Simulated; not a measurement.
Geometry (Å), basis cc-pVQZ:
```xyz
9

N     -0.00181     0.00359     1.22722
C      0.00162     1.08103     0.39732
C     -0.00281    -1.07869     0.40364
C      0.00285     0.70543    -0.95101
C     -0.00005    -0.71098    -0.94687
H      0.00309     2.08908     0.79989
H     -0.00547    -2.08436     0.81209
H      0.00547     1.35945    -1.81451
H     -0.00012    -1.37004    -1.80654
```

Output of a run of the program:

```
Functional definition: HF
integrals: 0.57 GiB planned
449 factors; integrals over basis functions are off by at most 3.6e0 eV
mean field: 1.30 GiB planned
mean field evaluation 1: about -5665.8332 eV, gradient 2.6e1 eV
mean field evaluation 2: about -5667.8397 eV, gradient 8.4e0 eV
mean field evaluation 4: about -5668.0812 eV, gradient 5.6e-1 eV
mean field evaluation 8: about -5668.0826 eV, gradient 1.1e-6 eV
mean field -5668.08263646 eV, -208.2981949255 hartree, gradient 1.1e-6 eV, S^2 0.000000; 0 other end points of the search recorded, 0 dependent functions left out
5 core orbitals not correlated
880 factors; their error is unknown
reference -5668.08263646 eV, -208.2981949255 hartree; 13, 13 occupied and 377, 377 virtual orbitals, 880 factors
second order -24.99477278 eV of doubles, -0.00000000 eV of singles
Total energy: -5693.07740924 eV, -209.2167358832 hartree
```

### Question
Write an input that produces this run.

### Answer
This is not unique; one that fits is 
Input:
```yaml
crystal:
  periodic: [false, false, false]
  atoms:
    - {symbol: N, position_ang: [-0.00181269, 0.00359022, 1.22722463]}
    - {symbol: C, position_ang: [0.00162323, 1.08102868, 0.39732440]}
    - {symbol: C, position_ang: [-0.00280630, -1.07868549, 0.40363605]}
    - {symbol: C, position_ang: [0.00285416, 0.70543113, -0.95100856]}
    - {symbol: C, position_ang: [-0.00005088, -0.71098333, -0.94686916]}
    - {symbol: H, position_ang: [0.00308933, 2.08907821, 0.79989107]}
    - {symbol: H, position_ang: [-0.00547032, -2.08436240, 0.81208774]}
    - {symbol: H, position_ang: [0.00547332, 1.35944646, -1.81451217]}
    - {symbol: H, position_ang: [-0.00012480, -1.37003976, -1.80653539]}
basis:
  gaussian:
    orbitals: cc-pVQZ
    fitting: {mean_field: def2-universal-jkfit, correlation: cc-pVQZ-RIFIT.json}
total_charge: -1
magnetization: {spin_polarized: false}
correlation: {method: mp2, electrons: outside_noble_gas}
```
A basis named .json is the Basis Set Exchange file of that set.
